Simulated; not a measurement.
Rock-salt SrSe was calculated with HSE06 (plane waves, PAW).

The run printed, among other lines:

```
WARN output.stress: scf.exx.energy_threshold = 1e-6 eV is looser than the 2e-8 eV advised for a stress under a hybrid functional (1e-8 eV for each atom of the …
Crystal: 2 atoms, lattice volume = 63.219 Å³
Basis set: ecut = 460 eV, 1411 PW (Γ), exchange–correlation on 64×64×64 points (8 copies of the dense FFT grid, shifted against one another)
Bands: 17, of which v1, the nominal top of the filled ones, is band 13 counted from 1 (12 counted from 0)
Symmetry: 48 space group operations
Space group: Fm-3m (ITA 225), of the structure as read, at distance tolerance 4.0e-5 Å
k-points: 29 of 512
SCF iter   1: F=—  HF=-9017.443617 eV  |F-HF|=—  |Δ(HF+E_count)|=         —  Δρ=8.85e-4  dr2=6.52e-4
SCF iter   2: F=-9017.443751 eV  HF=-9017.443795 eV  |F-HF|=4.35e-5  |Δ(HF+E_count)|=   1.78e-4  Δρ=4.23e-4  dr2=8.49e-5
Crystal: 2 atoms, lattice volume = 63.219 Å³
Initial density: handed on by an earlier stage of this run
  ...
Crystal: 2 atoms, lattice volume = 63.219 Å³
SCF iter   6: F=—  HF=-9021.786633 eV  |F-HF|=—  |Δ(HF+E_count)|=   2.19e-9  Δρ=5.94e-7  dr2=3.33e-10
SCF iter   7: F=-9021.786633 eV  HF=-9021.786633 eV  |F-HF|=0.00e0  |Δ(HF+E_count)|=  1.27e-10  Δρ=3.59e-8  dr2=4.35e-12
SCF 3 converged in 7 iterations: F = -9021.786633 eV  dr2 = 4.35e-12
Free energy (F): -9021.786633 eV
Internal energy: -9021.786633 eV  (E = F + TS)
E sigma→0 (E₀):  -9021.786633 eV
Fermi energy:    7.219073 eV
--- Forces (eV/Å), atoms counted from 1 ---
  atom   1  Sr    -0.00000000     0.00000000     0.00000000
  atom   2  Se    -0.00000000    -0.00000000    -0.00000000
--- Stress (GPa, compression-positive) ---
       -1.046933      -0.000000       0.000000
       -0.000000      -1.046933       0.000000
       -0.000000       0.000000      -1.046933
  P = ⅓ Tr σ = -1.0469 GPa (-10.469 kbar)
```

Write an input file that produces this run.

One answer among several that fit: 
Input:
```yaml
crystal:
  lattice:
    - [0.0, 3.1618430734, 3.1618430734]
    - [3.1618430734, 0.0, 3.1618430734]
    - [3.1618430734, 3.1618430734, 0.0]
  atoms:
    - { symbol: Sr, position: [0.0, 0.0, 0.0] }
    - { symbol: Se, position: [0.5, 0.5, 0.5] }
basis:
  ecutwfc: 460
  ecutrho_ratio: 4
  xc_grid: 2
kpoints:
  mp_grid: { grid: [8, 8, 8] }
hamiltonian:
  xc: hse06
  dispersion: none
  pseudopotentials: { kind: paw }
scf:
  occupations: { method: fermi_dirac, width: 0.01 }
  convergence: { dr2_threshold: 0.0000000002 }
output:
  forces: true
  stress: true
  eigenvalues: true
```

The cell is one volume of an energy–volume scan, off the minimum.

The PAW data were made under PBE.

Computing time: about 3.0 core-minutes (a rough figure).

The program is an electronic-structure code.
